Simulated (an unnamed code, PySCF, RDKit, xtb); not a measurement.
Complex: NH3 (SMILES N) (first 4 atoms) with C2H4 (SMILES C=C); geometry from B3LYP-D3(BJ)/def2-TZVP, rigid monomers moved along the line of their centres of mass till N1···H10 is 2.87 Å.
(charge 0, multiplicity 1):
```xyz
10

N      0.12296    -0.08712    -0.16612
H      0.32890     0.70779    -0.76038
H      0.72357    -0.84903    -0.45979
H     -0.83350    -0.36547    -0.35436
C     -0.44972    -0.29472     4.51539
C      0.34448     0.43867     3.74796
H     -1.14059    -1.01405     4.09074
H     -0.44543    -0.21016     5.59594
H      1.03277     1.15580     4.18186
H      0.33759     0.35040     2.66667
```

Monomers are frozen at their geometry in the pair; levels with a basis set take the counterpoise correction. Rows marked so take none.

Cores are frozen in the correlated methods. Rows in 6-31G* carry no dispersion term and start afresh at each structure (6-31G* with six Cartesian d functions). MP2/6-31G* freezes PySCF's default core.

Programs: unnamed code; PySCF for 6-31G* rows, the dispersion terms; RDKit for the force fields; xtb for the GFN methods. Each number belongs to the level named beside it.

| level | interaction energy (kJ/mol) |
|---|---|
| MMFF94 | -2.3 |
| GFN1-xTB | -4.3 |
| HF/6-31G* (no counterpoise) | -5.4 |
| HF/aug-cc-pVDZ | -2.6 |
| HF/aug-cc-pVTZ | -2.5 |
| PBE-D4/def2-TZVPPD | (withheld) |
| wB97X-V/def2-TZVPPD | -5.2 |
| MP2/6-31G* | -4.3 |
| CCSD(T)/aug-cc-pVDZ | -4.6 |

Question: Fill in the missing entries.

Answer: 
- PBE-D4/def2-TZVPPD, interaction energy (kJ/mol): -6.1
